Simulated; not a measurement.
Input file for the program: R-wB97X-V/def2-TZVPPD on C4H6 (a complex), monomers drawn apart or pushed together. Files ending in .json are basis or fitting sets from the Basis Set Exchange.

Input:
```yaml
crystal:
  periodic: [false, false, false]
  atoms:
    - {symbol: C, position_ang: [-0.38780770, -0.56419932, -0.41899659]}
    - {symbol: C, position_ang: [0.34346237, 0.54122439, -0.43295338]}
    - {symbol: H, position_ang: [0.06642078, -1.54771501, -0.42256377]}
    - {symbol: H, position_ang: [-1.47053193, -0.53076805, -0.40563144]}
    - {symbol: H, position_ang: [-0.11074857, 1.52474235, -0.43176067]}
    - {symbol: H, position_ang: [1.42618238, 0.50773441, -0.44873624]}
    - {symbol: C, position_ang: [0.02208480, 0.01081025, 3.06390848]}
    - {symbol: C, position_ang: [0.03740265, 0.01907624, 4.26128344]}
    - {symbol: H, position_ang: [0.00951752, 0.00214038, 1.99865126]}
    - {symbol: H, position_ang: [0.04998912, 0.02777767, 5.32372841]}
basis:
  gaussian:
    orbitals: def2-TZVPPD.json
hamiltonian:
  xc: {name: wB97X-V}
scf: {lower_state_search: off}
```

The head of its log:

```
WARN dft: RAYON_NUM_THREADS=1 ignored (pool sized by the plan → 1); use --threads N
Functional definition: wB97X-V
these checks for a lower state are left out or cut short: stability, starts, cluster_reference, orbital_swaps, neighbouring_geometries, increment
integrals: 0.16 GiB planned
1050 factors; their error is unknown
integrals: 0.19 GiB planned
342 factors; integrals over basis functions are off by at most 7.3e-5 eV
mean field: 1.59 GiB planned
mean field evaluation 1: about -4238.8633 eV, gradient 4.3e1 eV
mean field evaluation 2: about -4241.5421 eV, gradient 2.5e1 eV
```

Task: Predict the final total energy.

Result: -155.9243 hartree.
